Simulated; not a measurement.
Input file:

```yaml
crystal:
  periodic: [false, false, false]
  atoms:
    - {symbol: Ga, position_ang: [0.000000, 0.027726, -0.045695]}
    - {symbol: H, position_ang: [0.000000, -1.477599, -0.541473]}
    - {symbol: H, position_ang: [0.405418, -0.220158, 1.851181]}
    - {symbol: H, position_ang: [-0.405418, -0.220158, 1.851181]}
basis:
  gaussian: {orbitals: aug-cc-pVDZ}
total_charge: 1
magnetization: {spin_polarized: true, initial_magnetization: 3}
hamiltonian: {xc: {name: BLYP}}
```

```sh
$ dft run in.yaml --threads 1 --pin off --events-out ev --progress --plain --max-ram 4160MiB --backend cpu
```

Log:

```
640 factors; their error is unknown
mean field evaluation 1: about -52409.0062 eV, gradient 1.6e1 eV
mean field evaluation 2: about -52401.7627 eV, gradient 2.5e1 eV
mean field evaluation 4: about -52411.4628 eV, gradient 1.1e0 eV
mean field evaluation 8: about -52411.4761 eV, gradient 5.6e-2 eV
mean field evaluation 16: about -52411.4697 eV, gradient 6.9e-6 eV
mean field -52411.46969867 eV, -1926.0859856559 hartree, gradient 6.9e-6 eV, S^2 3.751951; 0 other end points of the search recorded, 0 dependent functions left out
reference -52411.46996704 eV, -1926.0859955184 hartree; 18, 15 occupied and 45, 48 virtual orbitals, 640 factors
Total energy: -52411.46996704 eV, -1926.0859955184 hartree
```

Ran on 1 thread of AMD EPYC 7R13, shared host: 1.4 s wall, 0.13 GiB peak host memory.
